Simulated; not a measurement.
Input for the program: R-RI-MP2/aug-cc-pVTZ on C4H4 (a complex), monomers drawn apart or pushed together. Files ending in .json are basis or fitting sets from the Basis Set Exchange.

Input:
```yaml
crystal:
  periodic: [false, false, false]
  atoms:
    - {symbol: C, position_ang: [0.73750248, -0.13074485, -0.66725467]}
    - {symbol: C, position_ang: [-0.43466452, 0.09780457, -0.75002764]}
    - {symbol: H, position_ang: [1.77855594, -0.33368749, -0.59542961]}
    - {symbol: H, position_ang: [-1.47549234, 0.30065028, -0.82532973]}
    - {symbol: C, position_ang: [-0.13812820, 0.01409487, 3.42186095]}
    - {symbol: C, position_ang: [-0.22310824, 0.02264100, 4.61631850]}
    - {symbol: H, position_ang: [-0.06275692, 0.00636791, 2.35934617]}
    - {symbol: H, position_ang: [-0.29844610, 0.02991621, 5.67618901]}
basis:
  gaussian:
    orbitals: aug-cc-pVTZ
    fitting: {mean_field: def2-universal-JKFIT, correlation: aug-cc-pVTZ-RIFIT.json}
magnetization: {spin_polarized: false}
correlation: {method: mp2, electrons: outside_noble_gas}
scf: {lower_state_search: off}
```

Program output:

```
WARN dft: RAYON_NUM_THREADS=1 ignored (pool sized by the plan → 1); use --threads N
Functional definition: HF
these checks for a lower state are left out or cut short: stability, starts, cluster_reference, orbital_swaps, neighbouring_geometries, increment
integrals: 0.25 GiB planned
372 factors; integrals over basis functions are off by at most 8.8e-1 eV
mean field: 0.42 GiB planned
mean field evaluation 1: about -4179.2174 eV, gradient 3.6e1 eV
mean field evaluation 2: about -4182.0913 eV, gradient 1.2e1 eV
mean field evaluation 4: about -4182.4562 eV, gradient 2.1e-1 eV
mean field evaluation 8: about -4182.4563 eV, gradient 2.6e-6 eV
mean field -4182.45633393 eV, -153.7024353013 hartree, gradient 2.6e-6 eV, S^2 0.000000; 0 other end points of the search recorded, 0 dependent functions left out
4 core orbitals not correlated
608 factors; their error is unknown
reference -4182.45633393 eV, -153.7024353013 hartree; 10, 10 occupied and 262, 262 virtual orbitals, 608 factors
second order -17.06271033 eV of doubles, -0.00000000 eV of singles
Total energy: -4199.51904426 eV, -154.3294783403 hartree
Checks for a lower state left out: stability, starts, cluster_reference, orbital_swaps, neighbouring_geometries, increment
```

Self-consistency was reached.

Cost: around 1.2 core-seconds (rough).
